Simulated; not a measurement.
Pulling on the Si1–Si2 bond in Si2H6 (SMILES [SiH3][SiH3]) (multiplicity 1 held, fragments rigid). Energies count from the point at 2.344 Å.
Geometry at that point (charge 0, multiplicity 1):
```xyz
8

Si    -1.16819     0.09529    -0.01499
Si     1.16819    -0.09529     0.01499
H     -1.74824    -0.84295    -1.00658
H     -1.56708     1.47655    -0.37970
H     -1.72749    -0.22224     1.32155
H      1.56708    -1.47655     0.37970
H      1.74824     0.84295     1.00658
H      1.72749     0.22224    -1.32155
```

Restricted levels (R-, RO-) in cc, def2 and unpolarised 6-31G sets keep to the state of the molecule at rest. Active spaces are followed from a long bond inwards. Levels need not reach the same state.

Cores are frozen in the correlated methods.

The values were computed with Gaussian orbitals. Each number belongs to the level named beside it.

R-PBE/cc-pV(T+d)Z gives 4.198 eV for the energy at R = 7.502 Å.

Q: Predict the shift from PBE, with its sign, for: R-r2SCAN/cc-pV(T+d)Z, R-wB97X-V/cc-pV(T+d)Z, R-MP2/cc-pV(T+d)Z, R-CCSD(T)/cc-pV(T+d)Z, SC-NEVPT2 on CASSCF(2,2)/cc-pV(T+d)Z, FIC-MRCISD+Q on CASSCF(2,2)/cc-pV(T+d)Z.

A: R-r2SCAN/cc-pV(T+d)Z 0.344; R-wB97X-V/cc-pV(T+d)Z 2.186; R-MP2/cc-pV(T+d)Z -0.862; R-CCSD(T)/cc-pV(T+d)Z -1.159; SC-NEVPT2 on CASSCF(2,2)/cc-pV(T+d)Z -0.958; FIC-MRCISD+Q on CASSCF(2,2)/cc-pV(T+d)Z -0.854 eV. 2 of 6 lie above PBE; the widest gap is to R-wB97X-V/cc-pV(T+d)Z. On the last points of a bond-breaking curve restricted coupled cluster ends too high or turns over, so the R-CCSD(T) value, here below both multireference levels, reflects a failure of the method and is not the bond's true energy.

Doubts at one or more of the structures used: a restricted determinant that unrestricted orbitals would lower (R-PBE/cc-pV(T+d)Z, R-r2SCAN/cc-pV(T+d)Z, R-wB97X-V/cc-pV(T+d)Z, R-MP2/cc-pV(T+d)Z, R-CCSD(T)/cc-pV(T+d)Z); other coupled-cluster roots lie near (R-CCSD(T)/cc-pV(T+d)Z).
